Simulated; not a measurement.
## Reading a saddle point

A first-order saddle point of CH$_{4}$N$_{2}$O, singlet, PBE0-D4/def2-TZVP, with one imaginary mode of 1939i cm⁻¹:

```
8
angstrom
H -0.2994 -1.1228 0.8829
N -0.3183 -1.1951 -0.4461
C 0.0036 0.0454 -0.1672
O 0.2493 0.9845 -1.0780
N 0.0455 0.1507 1.1551
H -0.0309 -1.6256 -1.3145
H 0.6121 1.7606 -0.6399
H -0.2619 1.0022 1.6078
```

Computed with an electronic-structure code (basis: def2-TZVPP and def2-QZVPP); correlated methods freeze the cores. Extrapolation: Hartree–Fock as exp(−7.88 √X), correlation as X^−2.97.

Question: Which contacts change along the imaginary mode, and what lies on either side? (A judgement: the text doesn't fix the answer.)

Answer: By the calculation: The step is CH₄N₂O ([NH][C]([NH2])[OH]) → CH₄N₂O ([NH][C]([NH2])[OH]). Shortening one way: H1–N5; lengthening the same way: H1–N2.
```csv
pair,one side (Å),saddle (Å),other side (Å)
H1–N5,2.48,1.35,1.01
H1–N2,1.00,1.33,2.44
```

Question: Which side is lower, and how far does the saddle lie above each? (Judge from chemistry; the value comes from the calculation.)

Answer: The calculation gives: The side with H1–N2 short is lower by 1.23 kcal/mol; the saddle lies 48.65 kcal/mol above it and 47.43 kcal/mol above the other (CCSD(T) at an estimated basis limit (MP2 extrapolated from triple and quadruple zeta, plus CCSD(T) − MP2 in triple zeta); electronic energies).

No T1 diagnostic of these runs exceeds 0.016.

Labels in which every atom is bracketed show which atoms are joined, not bond orders.

For scale, one of the runs: CCSD(T)/def2-TZVPP, 180 basis functions, launched by `dft run in.yaml --threads 2 --pin off --events-out ev --progress --plain --max-ram 4352MiB`. The run took 61 s on 2 CPU threads of an Arm Neoverse V1 (shared host), with 1.9 GiB of host memory at its peak.
